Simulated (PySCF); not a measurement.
Geometries of 3 isomers of C4H8O2, from PySCF, PBE0-D3(BJ)/def2-SVP geometry optimisation, gas phase. One conformer each, no zero-point energy, no frequencies.

Task: Which is lowest in electronic energy at this level?
A.
```xyz
14
angstrom
C     -1.494   -0.174    1.030
C     -0.382    0.391    0.184
C      1.034    0.004    0.587
O      1.744    0.117   -0.619
C      0.835   -0.088   -1.669
O     -0.448   -0.148   -1.122
H     -1.417   -1.270    1.081
H     -2.472    0.084    0.602
H     -1.449    0.233    2.052
H     -0.459    1.498    0.141
H      1.482    0.676    1.334
H      1.055   -1.033    0.980
H      1.031   -1.042   -2.196
H      0.939    0.751   -2.386
```
B.
```xyz
14
angstrom
C     -1.966   -0.314    0.615
C     -0.659    0.439    0.439
C      0.381   -0.359   -0.327
C      1.703    0.345   -0.453
O      1.996    1.389    0.068
O      2.560   -0.336   -1.229
H     -2.705    0.290    1.162
H     -2.411   -0.583   -0.357
H     -1.820   -1.249    1.179
H     -0.834    1.393   -0.084
H     -0.239    0.718    1.418
H      0.037   -0.613   -1.344
H      0.576   -1.333    0.157
H      3.382    0.177   -1.243
```
C.
```xyz
14
angstrom
C     -2.221    0.214   -0.674
C     -1.087   -0.499    0.034
C      0.256    0.129   -0.224
O      0.467    1.056   -0.963
O      1.220   -0.482    0.477
C      2.531    0.024    0.300
H     -2.050    0.242   -1.759
H     -2.308    1.256   -0.334
H     -3.179   -0.292   -0.487
H     -1.013   -1.556   -0.277
H     -1.233   -0.535    1.126
H      3.170   -0.513    1.011
H      2.565    1.106    0.494
H      2.883   -0.151   -0.729
```

Result: B. That is butyric acid, `CCCC(=O)O`, 9.8 kcal/mol below the next.

```
      SMILES                   atoms numbered as above      E (Eh)  relative (kcal/mol)  relative (kJ/mol)  dipole (D)
   CCCC(=O)O  [CH3:1][CH2:2][CH2:3][C:4](=[O:5])[OH:6]  -307.15060                  0.0                0.0        1.47
   CCC(=O)OC   [CH3:1][CH2:2][C:3](=[O:4])[O:5][CH3:6]  -307.13500                  9.8               41.0        1.67
C[C@H]1COCO1  [CH3:1][C@H:2]1[CH2:3][O:4][CH2:5][O:6]1  -307.10067                 31.3              131.1        1.28
```

As drawn, the lowest has a C=O bond, an O–H bond and a C(=O)–O unit, which the highest lacks.

Cost: 3 timed runs behind this (PBE0-D3(BJ)/def2-SVP geometry optimisation; inputs of 14 atoms) took 22 to 54 s of wall time each, on one thread (processor not recorded).
